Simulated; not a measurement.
Rock-salt YN, treated with r²SCAN (PAW).

Run with plane-wave cutoff 500 eV, 14×14×14 k mesh, Fermi–Dirac smearing 0.05 eV, scalar-relativistic PAW data made under PBE.

Cell (relaxed at this level):

YN is modelled in the cubic space group Fm-3m (No. 225), the rock salt structure, Pearson symbol cF8. Lattice parameters: a = 4.896 Å, b = 4.896 Å, c = 4.896 Å, α = 90.00°, β = 90.00°, γ = 90.00°. Y on 4a has 6 N at 2.448 Å (octahedral). N on 4b sees 6 Y at 2.448 Å (octahedral). (Neighbours: up to the widest gap in distance over summed covalent radii, below 1.35, at either atom; cation-cation and far metal-metal contacts left out.)
(The calculation used a cell of 2 atoms; values per cell refer to that cell.)

**Question.** Give the computed band gap.

**Answer.** 
- band gap = 0.58 eV (on the SCF k mesh)

Spin–orbit coupling is not included.
